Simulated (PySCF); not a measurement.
Gas-phase reaction: 2 BF₃ = 2 B + 3 F₂

Method: PySCF energies plus ideal-gas RRHO corrections (1 bar). The comparison is the NASA 1993 polynomial table, which mixes measured and estimated data. † marks an energy on the PBE0/def2-TZVP geometry and frequencies; other levels use their own. CCSD(T) freezes the core. Open shells (unrestricted): B (multiplicity 2); the rest are closed-shell singlets. Spin-orbit splitting is ignored; it lowers the true energy and changes the entropy of B. CCSD(T) isn't extrapolated to the basis-set limit.

CCSD(T)/def2-SVP† gives ΔH°(298 K) = 3398.1 kJ.

Question: What does PBE0/def2-TZVP give, and where does the table lie?

Answer: PBE0/def2-TZVP: 3427.3 kJ. Table: 3391.3 kJ.
